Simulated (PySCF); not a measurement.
# C3H4ClO: the cost of one run

The runs use PySCF 2.14.0, with density-fitted response routines of our own; the level of theory stands in each step. All values are computed, except where a source is named. Atoms are numbered from 0 throughout.

### Step 1. Starting geometry

9 atoms, charge -1, multiplicity 1; geometry from: GFN2-xTB. The atoms were then displaced at random by about 0.03 Å, so the start is not that level's minimum.

Bonds of the start (Å): C0–C1 1.43, C1–Cl2 1.77, C1–C3 1.44, C3–O4 1.30, C0–H5 1.14, C0–H6 1.02, C0–H7 1.17, C3–H8 1.04.

### Step 2. Optimising the geometry at PBE0-D3(BJ)/def2-SVP

What the job is given:

```
{"job": {"xc": "PBE0", "basis": "def2-SVP", "d3": "d3bj", "grid": 1, "shake": 0.03, "kind": "geom"}, "charge": -1, "multiplicity": 1}
C     -1.110840    -0.078030     0.036310
C      0.254690     0.357570     0.027140
Cl     0.508570     2.087400     0.281160
C      1.435570    -0.450710    -0.122660
O      1.289040    -1.720740    -0.336510
H     -1.681160     0.249750     0.965780
H     -1.184330    -1.082990    -0.137910
H     -1.682810     0.518330    -0.791840
H      2.331130     0.061960     0.002520
```

Launch:

```console
> OMP_NUM_THREADS=1 python probes_run.py task.json out
```

One launch serves the whole session: the jobs run in the order shown.

**Question.** How long does this first job take on 1 thread of Arm Neoverse V2, shared host, and how much memory does it need?

About 19 s, with a peak of 0.37 GiB.
